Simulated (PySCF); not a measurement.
Ground-state electric properties of a mixed set of molecules.

All values: wB97X-D/def2-SVPD (PySCF) at GFN2-xTB geometries, gas phase, one conformer each. Core orbitals are frozen in the response; Δα² is half the sum of the squared differences of the principal polarisabilities.

Task: Rank by mean static polarisability, lowest first.
A. `C#CC(C)(C)O`
B. `C[Si@@H]1[SiH2]C[Si@@H]1[SiH3]`
C. `C[SiH2]C[SiH2]C#N`
D. `[SiH3]C[SiH]1[SiH2]C[SiH2]1`
E. `Cc1ccccc1C#P`
F. `C1=C(c2ccccc2)P1`

Result: A (9.40 Å³), C (13.36 Å³), F (17.55 Å³), E (18.32 Å³), D (20.11 Å³), B (20.68 Å³).

Task: Rank by HOMO–LUMO gap, highest first.
A. `Cc1ccccc1C#P`
B. `C=C[Si@@H]([SiH3])[SiH2][SiH3]`
C. `C/C=C(/C)C=O`
D. `[SiH3][Si]1([SiH3])CC[SiH2]1`
E. `C[SiH2]C[SiH2]C#N`
F. `[SiH2]1[SiH](C[SiH3])[SiH2]C1`

Result: E (12.01 eV), B (10.28 eV), D (10.04 eV), F (9.91 eV), C (9.29 eV), A (7.99 eV).

Task: Rank by polarisability anisotropy Δα, lowest first.
A. `[CH:1]1=[C:2]([c:3]2[cH:4][cH:5][cH:6][cH:7][cH:8]2)[PH:9]1` with C1–C2–C3–C4 179°
B. `[CH3:1][SiH2:2][CH2:3][SiH2:4][C:5]#[N:6]` with C1–Si2–C3–Si4 69°, Si2–C3–Si4–C5 -64°
C. `[CH:1]#[C:2][C:3]([CH3:4])([CH3:5])[OH:6]` with C2–C3–O6–H 57°
D. `[CH2:1]=[CH:2][Si@@H:3]([SiH3:4])[SiH2:5][SiH3:6]` with C1–C2–Si3–Si4 119°, C2–Si3–Si5–Si6 -29°
E. `[SiH3:1][CH2:2][SiH:3]1[SiH2:4][CH2:5][SiH2:6]1` with Si1–C2–Si3–Si4 162°
F. `C[Si@@H]1[SiH2]C[Si@@H]1[SiH3]`

Result: C (2.89 Å³), B (3.19 Å³), D (4.82 Å³), F (5.93 Å³), E (6.45 Å³), A (12.39 Å³).

All values together:

```tsv
SMILES	formula	μ (D)	HOMO (eV)	LUMO (eV)	α (Å³)	Δα (Å³)	electrons	α per electron (Å³)
C1=C(c2ccccc2)P1	C8H7P	2.04	-8.12	0.18	17.55	12.39	70	0.251
Cc1ccccc1C#P	C8H7P	1.67	-8.31	-0.32	18.32	14.97	70	0.262
[SiH3]C[SiH]1[SiH2]C[SiH2]1	C2H12Si4	0.61	-9.12	0.79	20.11	6.45	80	0.251
C[Si@@H]1[SiH2]C[Si@@H]1[SiH3]	C2H12Si4	0.36	-9.00	0.65	20.68	5.93	80	0.259
[SiH3][Si]1([SiH3])CC[SiH2]1	C2H12Si4	0.76	-9.10	0.94	20.95	4.60	80	0.262
C=C[Si@@H]([SiH3])[SiH2][SiH3]	C2H12Si4	0.68	-9.28	1.00	21.35	4.82	80	0.267
C/C=C(/C)C=O	C5H8O	2.84	-9.22	0.07	9.61	4.54	46	0.209
C#CC(C)(C)O	C5H8O	1.41	-9.79	2.07	9.40	2.89	46	0.204
C[SiH2]C[SiH2]C#N	C3H9NSi2	3.48	-10.82	1.19	13.36	3.19	62	0.215
```

Conformers: `[CH:1]1=[C:2]([c:3]2[cH:4][cH:5][cH:6][cH:7][cH:8]2)[PH:9]1` with C1–C2–C3–C4 179°; `[SiH3:1][CH2:2][SiH:3]1[SiH2:4][CH2:5][SiH2:6]1` with Si1–C2–Si3–Si4 162°; `[SiH3:1][Si:2]1([SiH3:3])[CH2:4][CH2:5][SiH2:6]1` with Si1–Si2–C4–C5 99°, Si2–C4–C5–Si6 17°, C4–C5–Si6–Si2 -14°, Si1–Si2–Si6–C5 -95°; `[CH2:1]=[CH:2][Si@@H:3]([SiH3:4])[SiH2:5][SiH3:6]` with C1–C2–Si3–Si4 119°, C2–Si3–Si5–Si6 -29°; `[CH3:1]/[CH:2]=[C:3](/[CH3:4])[CH:5]=[O:6]` with C2–C3–C5–O6 -7°; `[CH:1]#[C:2][C:3]([CH3:4])([CH3:5])[OH:6]` with C2–C3–O6–H 57°; `[CH3:1][SiH2:2][CH2:3][SiH2:4][C:5]#[N:6]` with C1–Si2–C3–Si4 69°, Si2–C3–Si4–C5 -64°.

Task: How closely does the mean polarisability follow the number of electrons in this set?

Result: The correlation coefficient is 0.99; α per electron runs from 0.204 to 0.267 Å³.

Cost: 9 timed runs behind this (TDDFT wB97X-D/def2-SVPD; inputs of 14 to 18 atoms) took 25 s to 2.6 min of wall time each (median 59 s), on one thread of Arm Neoverse V1 or Intel Xeon at 2.5 GHz (where recorded). Some hosts were shared with other jobs.
